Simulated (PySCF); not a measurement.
**AlH (SMILES [AlH]) at 6 levels**

Wanted: a comparison of 6 runs (B2PLYP/aug-cc-pVDZ, r2SCAN/aug-cc-pVDZ, BCCD(T)/aug-cc-pVDZ, CCSDT/aug-cc-pVDZ, CISD/aug-cc-pVDZ, FCI/aug-cc-pVDZ) of AlH. The job is set up through a Python script.

Program for the calculation: PySCF 2.14.0.

4 further runs of the same task are left out: 4 set aside as unsound or not needed.

**1. The structure to begin with**

The species is AlH (2 atoms), meant as a singlet with charge 0. SMILES: `[AlH]`. The Al1–H2 distance was set to 3.550 Å, away from the relaxed value.

**2. A single-point energy at B2PLYP/aug-cc-pVDZ (run 1)**

geometry.xyz

```xyz
2

Al     0.000000     0.000000    -1.936130
H      0.000000     0.000000     1.613470
```

input.py

```python
from pyscf import gto, dft, mp

molecule = gto.M(
    atom='geometry.xyz',
    verbose=4,
    basis='aug-cc-pvdz',
    max_memory=1860,
)

ks = dft.RKS(molecule, xc='0.53*HF + 0.47*B88, 0.73*LYP')
ks.conv_tol = 1e-10
ks.grids.level = 5
ks.kernel()
if not ks.converged:
    ks = ks.newton().run(ks.mo_coeff, ks.mo_occ)

pt = mp.MP2(ks, frozen=5).run()
etot = ks.e_tot + 0.27 * pt.e_corr
print('PT2 part  %.8f' % (0.27 * pt.e_corr))
print('E(%s) = %.9f' % ('B2PLYP', etot))
```

Launch:

```bash
$ OMP_NUM_THREADS=1 python input.py
```

Log:

```text
PySCF version 2.14.0

[INPUT] num. atoms = 2
[INPUT] num. electrons = 14
[INPUT] charge = 0
[INPUT] spin (= nelec alpha-beta = 2S) = 0
[INPUT] symmetry False subgroup None
[INPUT] Mole.unit = angstrom
[INPUT] Symbol           X                Y                Z      unit          X                Y                Z       unit  Magmom
[INPUT]  1 Al     0.000000000000   0.000000000000  -1.936130000000 AA    0.000000000000   0.000000000000  -3.658755441554 Bohr   0.0
[INPUT]  2 H      0.000000000000   0.000000000000   1.613470000000 AA    0.000000000000   0.000000000000   3.049016410202 Bohr   0.0

nuclear repulsion = 1.93805041186613
number of shells = 13
number of NR pGTOs = 61
number of NR cGTOs = 36
basis = aug-cc-pvdz
ecp = {}

[... 57 lines left out ...]
converged SCF energy = -242.721548380286
[... 1 line left out ...]
******** <class 'pyscf.mp.mp2.RMP2'> ********
nocc = 2, nmo = 31
frozen orbitals 5
E(RMP2) = -242.815742879488  E_corr = -0.0941944992019223
E(SCS-RMP2) = -242.831609835388  E_corr = -0.110061455102065
E_corr(same-spin) = -0.00342916608489383
E_corr(oppo-spin) = -0.0907653331170284
PT2 part  -0.02543251
E(B2PLYP) = -242.746980895
```

Wall time 1.6 s (1 thread of Arm Neoverse V2, shared host); peak memory 0.21 GiB.

**3. The energy at r2SCAN/aug-cc-pVDZ (run 2)**

input.py

```python
from pyscf import gto, dft

mol = gto.Mole()
mol.atom = 'Al 0.000000 0.000000 -1.936130; H 0.000000 0.000000 1.613470'
mol.basis = 'aug-cc-pvdz'
mol.verbose = 4
mol.max_memory = 1860
mol.build()

myscf = dft.RKS(mol)
myscf.xc = 'r2scan'
myscf.conv_tol = 1e-10
myscf.grids.level = 5
myscf.kernel()
if not myscf.converged:
    myscf = myscf.newton().run(myscf.mo_coeff, myscf.mo_occ)

etot = myscf.e_tot
print(f'total energy: {etot:.8f} hartree')
```

Launch:

```bash
$ OMP_NUM_THREADS=1 python input.py
```

Log:

```text
PySCF version 2.14.0

[INPUT] num. atoms = 2
[INPUT] num. electrons = 14
[INPUT] charge = 0
[INPUT] spin (= nelec alpha-beta = 2S) = 0
[INPUT] symmetry False subgroup None
[INPUT] Mole.unit = angstrom
[INPUT] Symbol           X                Y                Z      unit          X                Y                Z       unit  Magmom
[INPUT]  1 Al     0.000000000000   0.000000000000  -1.936130000000 AA    0.000000000000   0.000000000000  -3.658755441554 Bohr   0.0
[INPUT]  2 H      0.000000000000   0.000000000000   1.613470000000 AA    0.000000000000   0.000000000000   3.049016410202 Bohr   0.0

nuclear repulsion = 1.93805041186613
number of shells = 13
number of NR pGTOs = 61
number of NR cGTOs = 36
basis = aug-cc-pvdz
ecp = {}

[... 37 lines left out ...]
WARN: HOMO -0.203661627332458 == LUMO -0.203661627332454
[... 24 lines left out ...]
converged SCF energy = -242.831368256145
total energy: -242.83136826 hartree
```

Run time: 2.8 s. Hardware: 1 thread of Arm Neoverse V2, shared host; peak memory 0.23 GiB.

Run 3 isn't shown in full; the table further down has it.

**4. The energy at CCSDT/aug-cc-pVDZ (run 4)**

input.py

```python
from pyscf import gto, cc

mol = gto.M(
    atom='''
Al     0.000000     0.000000    -3.658755
H      0.000000     0.000000     3.049016
''',
    charge=0,
    basis='aug-cc-pvdz',
    max_memory=1860,
    spin=0,
    unit='bohr',
    verbose=3,
)

myscf = mol.RHF()
myscf.conv_tol = 1e-10
myscf.kernel()
if not myscf.converged:
    myscf = myscf.newton().run(myscf.mo_coeff, myscf.mo_occ)

mycc = cc.CCSDT(myscf, frozen=5)
mycc.kernel()
e_final = mycc.e_tot
print('E(%s) = %.9f' % ('CCSDT', e_final))
```

Launch:

```bash
$ OMP_NUM_THREADS=1 python input.py
```

Log:

```text
converged SCF energy = -242.332199077667
_make_eris_incore_RCCSDT

WARN: A large `blksize` is being used, which may cause large memory consumption
      for storing contraction intermediates. If memory is sufficient, consider using
      `pyscf.cc.rccsdt_highm.RCCSDT` instead.

WARN: A large `blksize_oovv` is being used, which may cause large memory consumption
      for storing contraction intermediates. If memory is sufficient, consider using
      `pyscf.cc.rccsdt_highm.RCCSDT` instead.

WARN: A large `blksize_oooo` is being used, which may cause large memory consumption
      for storing contraction intermediates. If memory is sufficient, consider using
      `pyscf.cc.rccsdt_highm.RCCSDT` instead.

RCCSDT converged
E(RCCSDT) = -242.4374484992334   E_corr = -0.105249421566154
E_corr(same-spin) = -0.00368139392492826
E_corr(oppo-spin) = -0.101568027641226
E(CCSDT) = -242.437448499
```

It took 2.3 s on 1 thread of Arm Neoverse V2, shared host; peak memory 0.17 GiB.

Run 5 isn't shown in full; the table further down has it.

**5. A single-point energy at FCI/aug-cc-pVDZ (run 6)**

input.py

```python
from pyscf import gto, mcscf
from pyscf import fci

mol = gto.M(
    atom='''
Al     0.000000     0.000000    -3.658755
H      0.000000     0.000000     3.049016
''',
    max_memory=1860,
    unit='bohr',
    verbose=3,
    basis='aug-cc-pvdz',
)

mf = mol.RHF()
mf.conv_tol = 1e-10
mf.kernel()
if not mf.converged:
    mf = mf.newton().run(mf.mo_coeff, mf.mo_occ)

cas = mcscf.CASCI(mf, mf.mo_coeff.shape[-1] - 5, (mol.nelec[0] - 5, mol.nelec[1] - 5))  # full CI above the frozen core
cas.fcisolver = fci.direct_spin0.FCI(mol)  # even spin states alone
cas.kernel()
print('<S^2> = %.4f' % cas.fcisolver.spin_square(cas.ci, cas.ncas, cas.nelecas)[0])
energy = cas.e_tot
print(f'total energy: {energy:.8f} hartree')
```

Launch:

```bash
$ OMP_NUM_THREADS=1 python input.py
```

Log:

```text
converged SCF energy = -242.332199077667
CASCI E = -242.437625749428  E(CI) = -2.89204075271064  S^2 = 0.0000000
<S^2> = 0.0000
total energy: -242.43762575 hartree
```

It took 87 s on 1 thread of Arm Neoverse V2, shared host; peak memory 0.17 GiB.

**6. The series**

```csv
run,level,frozen core orbitals,integration grid,energy (Eh),dipole moment (D) of the reference,HOMO energy (eV),LUMO energy (eV),wall time
1,B2PLYP/aug-cc-pVDZ,5,5,-242.746981,7.91,-5.30,-2.04,1.6 s
2,r2SCAN/aug-cc-pVDZ,–,5,-242.831368,6.43,-4.27,-3.46,2.8 s
3,BCCD(T)/aug-cc-pVDZ,5,–,-242.436248,–,–,–,1.2 s
4,CCSDT/aug-cc-pVDZ,5,–,-242.437448,9.30,-6.29,-0.71,2.3 s
5,CISD/aug-cc-pVDZ,5,–,-242.424918,9.30,-6.29,-0.71,0.64 s
6,FCI/aug-cc-pVDZ,5,–,-242.437626,9.30,-6.29,-0.71,87 s
```

**7. Summary of results**

```
                                          quantity          value
                               run 6: total energy  -242.43763 Eh
       run 6: dipole moment (Hartree–Fock density)         9.30 D
        run 6: HOMO energy (Hartree–Fock orbitals)       -6.29 eV
        run 6: LUMO energy (Hartree–Fock orbitals)       -0.71 eV
      run 6: HOMO–LUMO gap (Hartree–Fock orbitals)        5.58 eV
run 6: correlation energy (5 core orbitals frozen)     -105.4 mEh
```

In words: Against full CI in this basis: BCCD(T) +1.4 mEh; CCSDT +0.2 mEh; CISD +12.7 mEh. Totals of different functionals can't be ranked against each other. All runs together took 96 s, the longest 87 s.
